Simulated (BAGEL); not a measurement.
# HF/3-21G (density fitting with qzvpp-jkfit) run of C2H5NO (Acetaldoxime)

Aim: the vertical ionisation energy of C2H5NO (Acetaldoxime) at HF/3-21G (density fitting with qzvpp-jkfit), from 2 runs. 

Program for the calculation: BAGEL 1.2.2.

2 further runs of the same task are left out: 2 set aside as unsound or not needed. Runs told in other sessions of the task aren't counted.

### 1 The molecule

The species is C2H5NO (9 atoms), meant as a singlet with charge 0. As SMILES, `C/C=N/O`. The coordinates come from a GFN2-xTB relaxation. This is one conformer, not always the lowest.

Bond lengths: C1–C2 1.484 Å, C2–N3 1.260 Å, N3–O4 1.395 Å, C1–H5 1.089 Å, C1–H6 1.086 Å, C1–H7 1.089 Å, C2–H8 1.092 Å, O4–H9 0.967 Å. Some angles: C1–C2–N3 120.0°, C2–N3–O4 115.7°, C1–C2–H8 117.8°, N3–C2–H8 122.2°, C2–C1–H5 109.7°, C2–C1–H6 110.3°, C2–C1–H7 109.8°, N3–O4–H9 104.2°, H5–C1–H6 109.6°, H5–C1–H7 107.9°.

### 2 The energy at HF/3-21G (density fitting with qzvpp-jkfit)

calc.json

```json
{ "bagel": [

{
  "title": "molecule",
  "basis": "3-21g",
  "df_basis": "qzvpp-jkfit",
  "angstrom": "true",
  "geometry": [
    { "atom": "C", "xyz": [      -0.999910,       0.591080,       0.691300 ] },
    { "atom": "C", "xyz": [      -0.180670,      -0.227120,      -0.236240 ] },
    { "atom": "N", "xyz": [       1.076220,      -0.144370,      -0.206960 ] },
    { "atom": "O", "xyz": [       1.757500,      -0.948700,      -1.120260 ] },
    { "atom": "H", "xyz": [      -1.610720,      -0.060600,       1.314540 ] },
    { "atom": "H", "xyz": [      -0.358960,       1.201220,       1.321310 ] },
    { "atom": "H", "xyz": [      -1.670660,       1.233610,       0.122110 ] },
    { "atom": "H", "xyz": [      -0.703640,      -0.887990,      -0.929880 ] },
    { "atom": "H", "xyz": [       2.690850,      -0.757130,      -0.955920 ] }
  ]
},

{ "title": "hf" },

{ "title": "print", "file": "orbitals.molden", "orbitals": "true" }

]}
```

Command:

```
BAGEL_NUM_THREADS=1 BAGEL calc.json > calc.out
```

Log:

```text
* using 1 threads per process

  ===============================================================
  ===============================================================

  *** Geometry ***

  { "atom" : "C", "xyz" : [     -1.889556,      1.116979,      1.306368 ] },
  { "atom" : "C", "xyz" : [     -0.341417,     -0.429195,     -0.446429 ] },
  { "atom" : "N", "xyz" : [      2.033761,     -0.272820,     -0.391098 ] },
  { "atom" : "O", "xyz" : [      3.321194,     -1.792783,     -2.116985 ] },
  { "atom" : "H", "xyz" : [     -3.043820,     -0.114517,      2.484121 ] },
  { "atom" : "H", "xyz" : [     -0.678336,      2.269977,      2.496914 ] },
  { "atom" : "H", "xyz" : [     -3.157090,      2.331185,      0.230754 ] },
  { "atom" : "H", "xyz" : [     -1.329687,     -1.678058,     -1.757219 ] },
  { "atom" : "H", "xyz" : [      5.084970,     -1.430768,     -1.806427 ] },

  Number of auxiliary basis functions:      394

  Since a DF basis is specified, we compute 2- and 3-index integrals:
    o Being stored without compression. Storage requirement is 0.007 GB

  Number of basis functions:       46
  Number of electrons      :       32

    * METHOD: MOLECULE                             0.11

  *** RHF ***

  === Nuclear Repulsion ===
   117.5378855714

      * DIIS with orbital gradients will be used.

  === RHF iteration (3-21g) ===
      0       -206.63680406          0.02090215           0.02
      1       -206.70694295          0.00888363           0.02
      2       -206.71937226          0.00238513           0.02
      3       -206.72075405          0.00063071           0.02
      4       -206.72088100          0.00022761           0.02
      5       -206.72090969          0.00008657           0.02
      6       -206.72091143          0.00004107           0.02
      7       -206.72091189          0.00001039           0.02
      8       -206.72091193          0.00000270           0.02
      9       -206.72091193          0.00000137           0.02
     10       -206.72091193          0.00000038           0.02
     11       -206.72091193          0.00000017           0.02
     12       -206.72091193          0.00000006           0.02
     13       -206.72091193          0.00000003           0.02
     14       -206.72091193          0.00000001           0.02
    * SCF iteration converged.

    * Permanent dipole moment:
           (    0.249056,    -0.138659,    -0.164004) a.u.

    * METHOD: HF                                   0.33

    * METHOD: PRINT                                0.01

  ===============================================================
```

Wall time 0.58 s (1 thread of Arm Neoverse V1, shared host); peak memory 0.077 GiB.

### 3 The doublet cation, same level

input.json

```json
{ "bagel": [

{
  "title": "molecule",
  "basis": "3-21g",
  "df_basis": "qzvpp-jkfit",
  "angstrom": true,
  "geometry": [
    { "atom": "C", "xyz": [   -0.999910,    0.591080,    0.691300 ] },
    { "atom": "C", "xyz": [   -0.180670,   -0.227120,   -0.236240 ] },
    { "atom": "N", "xyz": [    1.076220,   -0.144370,   -0.206960 ] },
    { "atom": "O", "xyz": [    1.757500,   -0.948700,   -1.120260 ] },
    { "atom": "H", "xyz": [   -1.610720,   -0.060600,    1.314540 ] },
    { "atom": "H", "xyz": [   -0.358960,    1.201220,    1.321310 ] },
    { "atom": "H", "xyz": [   -1.670660,    1.233610,    0.122110 ] },
    { "atom": "H", "xyz": [   -0.703640,   -0.887990,   -0.929880 ] },
    { "atom": "H", "xyz": [    2.690850,   -0.757130,   -0.955920 ] }
  ]
},
{
  "title": "uhf",
  "charge": 1,
  "nopen": 1
},
{
  "title": "print",
  "file": "orbitals.molden",
  "orbitals": true
}

]}
```

Command:

```
BAGEL_NUM_THREADS=1 BAGEL input.json > input.out
```

Log:

```text
* using 1 threads per process

  ===============================================================
  ===============================================================

  *** Geometry ***

  { "atom" : "C", "xyz" : [     -1.889556,      1.116979,      1.306368 ] },
  { "atom" : "C", "xyz" : [     -0.341417,     -0.429195,     -0.446429 ] },
  { "atom" : "N", "xyz" : [      2.033761,     -0.272820,     -0.391098 ] },
  { "atom" : "O", "xyz" : [      3.321194,     -1.792783,     -2.116985 ] },
  { "atom" : "H", "xyz" : [     -3.043820,     -0.114517,      2.484121 ] },
  { "atom" : "H", "xyz" : [     -0.678336,      2.269977,      2.496914 ] },
  { "atom" : "H", "xyz" : [     -3.157090,      2.331185,      0.230754 ] },
  { "atom" : "H", "xyz" : [     -1.329687,     -1.678058,     -1.757219 ] },
  { "atom" : "H", "xyz" : [      5.084970,     -1.430768,     -1.806427 ] },

  Number of auxiliary basis functions:      394

  Since a DF basis is specified, we compute 2- and 3-index integrals:
    o Being stored without compression. Storage requirement is 0.007 GB

  Number of basis functions:       46
  Number of electrons      :       32

    * METHOD: MOLECULE                             0.11

  *** Open-shell HF ***

  === Nuclear Repulsion ===
   117.5378855714

      * DIIS with orbital gradients will be used.

  === UHF iteration (3-21g) ===
      0       -206.31266672          0.03334193           0.03
      1       -206.37280994          0.01580385           0.03
      2       -206.38008568          0.01148814           0.03
      3       -206.38533914          0.00223735           0.03
      4       -206.38618666          0.00127312           0.03
      5       -206.38665083          0.00123919           0.03
      6       -206.38709930          0.00123716           0.03
      7       -206.38731219          0.00123873           0.03
      8       -206.38660521          0.00108457           0.03
      9       -206.38701169          0.00123507           0.03
     10       -206.38828669          0.00121838           0.03
     11       -206.39182089          0.00125942           0.03
     12       -206.38664698          0.00136501           0.03
     13       -206.38923179          0.00164797           0.03
     14       -206.38970334          0.00441315           0.03
     15       -206.39189937          0.00094403           0.03
     16       -206.39185717          0.00092362           0.03
     17       -206.39195044          0.00038121           0.03
     18       -206.39197862          0.00006977           0.03
     19       -206.39198125          0.00002959           0.03
     20       -206.39198229          0.00002543           0.03
     21       -206.39198363          0.00002192           0.03
     22       -206.39198403          0.00001635           0.03
     23       -206.39198454          0.00001107           0.03
     24       -206.39198491          0.00000633           0.03
     25       -206.39198506          0.00000412           0.03
     26       -206.39198511          0.00000276           0.03
     27       -206.39198513          0.00000178           0.03
     28       -206.39198514          0.00000122           0.03
     29       -206.39198514          0.00000082           0.03
     30       -206.39198514          0.00000072           0.03
     31       -206.39198514          0.00000054           0.03
     32       -206.39198514          0.00000036           0.03
     33       -206.39198514          0.00000016           0.03
     34       -206.39198514          0.00000011           0.03
     35       -206.39198514          0.00000008           0.03
     36       -206.39198514          0.00000005           0.03
     37       -206.39198514          0.00000003           0.03
     38       -206.39198514          0.00000002           0.03
     39       -206.39198514          0.00000001           0.03
     40       -206.39198514          0.00000001           0.03
    * SCF iteration converged.

    * S^2 (UHF) is 0.7879

    * Permanent dipole moment:
           (   -0.399790,     0.412871,     0.468289) a.u.

    * METHOD: UHF                                  1.42

    * METHOD: PRINT                                0.01

  ===============================================================
```

Run time: 1.7 s. Hardware: 1 thread of Arm Neoverse V1, shared host; peak memory 0.077 GiB.

### 4 What came out

At HF/3-21G (density fitting with qzvpp-jkfit):

| quantity | value |
| --- | --- |
| singlet C2H5NO: total energy | -206.72091 Eh |
| singlet C2H5NO: dipole moment | 0.84 D |
| singlet C2H5NO: HOMO energy | -10.36 eV |
| singlet C2H5NO: LUMO energy | 5.07 eV |
| singlet C2H5NO: HOMO–LUMO gap | 15.43 eV |
| doublet cation: total energy | -206.39199 Eh |
| doublet cation: ⟨S²⟩ | 0.788 |
| vertical ionisation energy (to the doublet cation) | 8.951 eV |

**Reading.** Removing an electron at fixed nuclei costs 8.95 eV (206 kcal/mol). −ε(HOMO) before ionisation, 10.36 eV, is 1.41 eV above this ionisation energy.
